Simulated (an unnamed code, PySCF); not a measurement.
Stretching the C1–H3 bond in C2H4 (SMILES C=C) (multiplicity 1 held, fragments rigid). Energies count from the point at 1.083 Å.
Geometry at that point (charge 0, multiplicity 1):
```xyz
6

C     -0.662    -0.005    -0.018
C      0.662     0.005     0.018
H     -1.239     0.912    -0.008
H     -1.224    -0.930    -0.061
H      1.239    -0.912     0.008
H      1.224     0.930     0.061
```

Restricted levels (R-, RO-) in cc, def2 and unpolarised 6-31G sets keep to the state of the molecule at rest. U- levels take the lowest unrestricted solution at each point, which mixes spins at long bonds. Levels need not reach the same state.

Cores are frozen in the correlated methods. Rows in 3-21G, 6-31G* carry no dispersion term and start afresh at each structure (6-31G* with six Cartesian d functions).

Programs: the unnamed code with Gaussian orbitals; PySCF for 3-21G rows, 6-31G* rows. Each number belongs to the level named beside it.

One of these levels gives 741.0 kJ/mol for the energy at R = 3.467 Å. Which one is it?
A. R-wB97X-V/cc-pVTZ
B. R-B3LYP/6-31G*
C. U-SCS-MP2/cc-pVTZ
D. R-HF/3-21G

A, R-wB97X-V/cc-pVTZ. The others give 879.1 (R-HF/3-21G), 659.8 (R-B3LYP/6-31G*), 536.6 (U-SCS-MP2/cc-pVTZ)

Doubts at one or more of the structures used: a restricted determinant that unrestricted orbitals would lower (R-HF/3-21G, R-B3LYP/6-31G*, R-wB97X-V/cc-pVTZ); a spin-contaminated determinant (U-SCS-MP2/cc-pVTZ).
